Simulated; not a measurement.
Geometry (Å), basis def2-TZVPD:
```xyz
5

C     -0.52122     0.09785     0.02418
O      0.77519    -0.14553    -0.03597
H     -1.01293     0.00622     1.05553
H     -0.86241     1.14299    -0.30004
H     -1.19890    -0.57206    -0.61285
```

Output of a run of the program:

```
WARN dft: RAYON_NUM_THREADS=1 ignored (pool sized by the plan → 1); use --threads N
Functional definition: SVWN5
integrals: 0.02 GiB planned
511 factors; their error is unknown
mean field: 0.21 GiB planned
mean field evaluation 1: about -3107.6629 eV, gradient 2.0e1 eV
mean field evaluation 2: about -3106.5567 eV, gradient 3.0e1 eV
mean field evaluation 4: about -3108.5484 eV, gradient 3.8e0 eV
mean field evaluation 8: about -3108.5627 eV, gradient 5.7e-2 eV
mean field -3108.56269413 eV, -114.2375719499 hartree, gradient 1.6e-5 eV, S^2 0.000000; 0 other end points of the search recorded, 0 dependent functions left out
the calculation of the forces begins
reference -3108.56272895 eV, -114.2375732294 hartree; 9, 9 occupied and 95, 95 virtual orbitals, 511 factors
Total energy: -3108.56272895 eV, -114.2375732294 hartree
Atom 0 at    -0.521216     0.097852     0.024183 Å, force     0.080066    -0.015033    -0.003704 eV/Å
Atom 1 at     0.775192    -0.145533    -0.035967 Å, force    -0.030070     0.005646     0.001390 eV/Å
Atom 2 at    -1.012929     0.006218     1.055532 Å, force    -0.014825    -0.025907     0.157990 eV/Å
Atom 3 at    -0.862409     1.142994    -0.300042 Å, force     0.008657     0.151403    -0.053442 eV/Å
Atom 4 at    -1.198903    -0.572062    -0.612852 Å, force    -0.043828    -0.116108    -0.102234 eV/Å
Dipole moment:    -0.355238     0.066692     0.016482 e Å
```

Q: Write an input that produces this run.

A: One answer among several that fit: 
Input:
```yaml
crystal:
  periodic: [false, false, false]
  atoms:
    - {symbol: C, position_ang: [-0.52121597, 0.09785177, 0.02418323]}
    - {symbol: O, position_ang: [0.77519218, -0.14553262, -0.03596714]}
    - {symbol: H, position_ang: [-1.01292923, 0.00621803, 1.05553155]}
    - {symbol: H, position_ang: [-0.86240922, 1.14299440, -0.30004212]}
    - {symbol: H, position_ang: [-1.19890323, -0.57206207, -0.61285166]}
basis:
  gaussian:
    orbitals: def2-TZVPD
hamiltonian:
  xc: {name: SVWN5}
total_charge: -1
output: {forces: true}
```
